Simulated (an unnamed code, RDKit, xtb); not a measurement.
System: methyl ethyl ether, C3H8O, net charge 0, singlet state. SMILES: CCOC

Atoms: O1, C2, C3, C4, H5, H6, H7, H8, H9, H10, H11, H12. Bonds: O1-C2, O1-C3, C2-C4, C2-H5, C2-H6, C3-H7, C3-H8, C3-H9, C4-H10, C4-H11, C4-H12.

Optimised bond lengths (Å) and angles (degrees) at several levels: GFN-FF with xtb; MMFF94 with RDKit; UFF with RDKit; GFN1-xTB with xtb; GFN2-xTB with xtb; B3LYP-D3(BJ)/def2-TZVP with the unnamed code.

| coordinate | GFN-FF | MMFF94 | UFF | GFN1-xTB | GFN2-xTB | B3LYP-D3(BJ)/def2-TZVP |
|---|---|---|---|---|---|---|
| O1-C2 | 1.424 | 1.425 | 1.411 | 1.416 | 1.411 | 1.416 |
| O1-C3 | 1.408 | 1.421 | 1.410 | 1.408 | 1.401 | 1.409 |
| C2-C4 | 1.513 | 1.516 | 1.521 | 1.522 | 1.520 | 1.513 |
| C2-H5 | 1.097 | 1.096 | 1.114 | 1.103 | 1.102 | 1.100 |
| C3-H7 | 1.090 | 1.093 | 1.109 | 1.092 | 1.088 | 1.089 |
| C3-H8 | 1.091 | 1.094 | 1.113 | 1.100 | 1.098 | 1.098 |
| C4-H10 | 1.091 | 1.095 | 1.111 | 1.090 | 1.086 | 1.091 |
| C4-H12 | 1.092 | 1.094 | 1.111 | 1.089 | 1.087 | 1.092 |
| C2-O1-C3 | 112.6 | 111.6 | 109.3 | 114.8 | 113.2 | 112.9 |
| O1-C2-C4 | 111.9 | 108.5 | 109.2 | 107.6 | 108.7 | 108.8 |
